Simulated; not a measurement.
Program: an electronic-structure code.

Input file:

```yaml
crystal:
  periodic: [false, false, false]
  atoms:
    - { symbol: B, position_ang: [0.189256, -0.116012, 0.232311] }
    - { symbol: H, position_ang: [-0.065242, -0.09048, 1.410152] }
    - { symbol: Cl, position_ang: [1.859569, 0.123851, -0.284175] }
    - { symbol: O, position_ang: [-0.739478, -0.318969, -0.716274] }
    - { symbol: H, position_ang: [-1.629206, -0.445091, -0.361513] }
basis:
  gaussian: { orbitals: def2-SVP }
hamiltonian:
  xc: b3lyp
neb:
  order_check: false
  images: 7
  f_tol: 0.03
  max_iterations: 8
  final_atoms:
    - { symbol: B, position_ang: [0.189256, -0.116012, 0.232311] }
    - { symbol: H, position_ang: [-0.065242, -0.09048, 1.410152] }
    - { symbol: Cl, position_ang: [1.859569, 0.123851, -0.284175] }
    - { symbol: O, position_ang: [-0.739478, -0.318969, -0.716274] }
    - { symbol: H, position_ang: [-1.629206, -0.445091, -0.361513] }
  initial_path: idpp
```

Launched with:

```bash
$ dft run input.yaml --threads 1 --pin off --max-ram 2048MiB --backend cpu --events-out ev --progress --plain --runs-dir out
```

Q: What happens when this is run?

A: The input was rejected before any iteration.

```
Error: invalid value for `neb.final_atoms`: is identical to crystal.atoms — the two endpoints must differ for a path to exist
```

Run time: the B3LYP/def2-SVP path search behind this (5 atoms in its input) lasted 0.03 s of wall time on one thread of Arm Neoverse V1. The host was shared, and the program was a development build.
